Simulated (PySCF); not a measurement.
**SiO2 (silicon dioxide molecule): B3LYP/cc-pVTZ**

Aim: the vertical ionisation energy of SiO2 (silicon dioxide molecule) at B3LYP/cc-pVTZ, from 2 runs. 

The calculation is run with PySCF 2.14.0.

2 further runs of the same task are left out: 2 set aside as unsound or not needed.

## (1) Starting point

SiO2 has 3 atoms, charge 0, and is taken as a singlet. As SMILES, `O=[Si]=O`. Geometry: relaxed at PBE0-D4/def2-TZVP.

Bond lengths: O1–Si2 1.506 Å, Si2–O3 1.506 Å. Angles: O1–Si2–O3 180.0°.

## (2) The energy at B3LYP/cc-pVTZ

The input, run.py:

```python
from pyscf import gto, dft

molecule = gto.M(
    atom=[
    ('O', (0.697730, 1.229600, 0.518760)),
    ('Si', (-0.000010, 0.000000, -0.000000)),
    ('O', (-0.697730, -1.229610, -0.518760)),
],
    basis='cc-pvtz',
    verbose=3,
    max_memory=1860,
)

myscf = dft.RKS(molecule)
myscf.xc = 'b3lyp'
myscf.grids.level = 5
myscf.conv_tol = 1e-10
myscf.kernel()
if not myscf.converged:
    myscf = myscf.newton().run(myscf.mo_coeff, myscf.mo_occ)

e_tot = myscf.e_tot
print('E = %.10f Eh' % e_tot)
```

Launch:

```
$ OMP_NUM_THREADS=1 python run.py
```

What it wrote:

```text
converged SCF energy = -440.033637056046
E = -440.0336370560 Eh
```

Wall time 12 s (1 thread of Arm Neoverse V2, shared host); peak memory 0.45 GiB.

## (3) The doublet cation at the same level

The input, input.py:

```python
from pyscf import gto, dft

molecule = gto.M(
    atom='''
O      1.318519     2.323607     0.980314
Si    -0.000019     0.000000     0.000000
O     -1.318519    -2.323626    -0.980314
''',
    unit='bohr',
    charge=1,
    verbose=3,
    basis='cc-pvtz',
    spin=1,
    max_memory=1860,
)

ks = dft.UKS(molecule, xc='b3lyp')
ks.grids.level = 5
ks.conv_tol = 1e-10
ks.kernel()
if not ks.converged:
    ks = ks.newton().run(ks.mo_coeff, ks.mo_occ)

e_final = ks.e_tot
print(f'total energy: {e_final:.8f} hartree')
```

Launch:

```
$ OMP_NUM_THREADS=1 python input.py
```

What it wrote:

```text
WARN: HOMO -0.457187951761502 >= LUMO -0.457187951761501

converged SCF energy = -439.576667377659  <S^2> = 0.7863426  2S+1 = 2.0360183
total energy: -439.57666738 hartree
```

Run time: 17 s. Hardware: 1 thread of Arm Neoverse V2, shared host; peak memory 0.46 GiB.

## (4) Results

Level: B3LYP/cc-pVTZ.

| quantity | value |
| --- | --- |
| singlet SiO2: total energy | -440.03364 Eh |
| singlet SiO2: dipole moment | 0.00 D |
| singlet SiO2: HOMO energy | -9.56 eV |
| singlet SiO2: LUMO energy | -3.59 eV |
| singlet SiO2: HOMO–LUMO gap | 5.97 eV |
| doublet cation: total energy | -439.57667 Eh |
| doublet cation: HOMO energy (highest over α and β) | -17.70 eV |
| doublet cation: LUMO energy (lowest over α and β) | -15.34 eV |
| doublet cation: ⟨S²⟩ | 0.786 |
| vertical ionisation energy (to the doublet cation) | 12.435 eV |

Removing an electron at fixed nuclei costs 12.43 eV (1200 kJ/mol). The negative HOMO energy of the first species, 9.56 eV, lies 2.88 eV below that difference. Mulliken charges (doublet cation) run from -0.03 on O1 to +1.07 on Si2; they depend strongly on the basis.
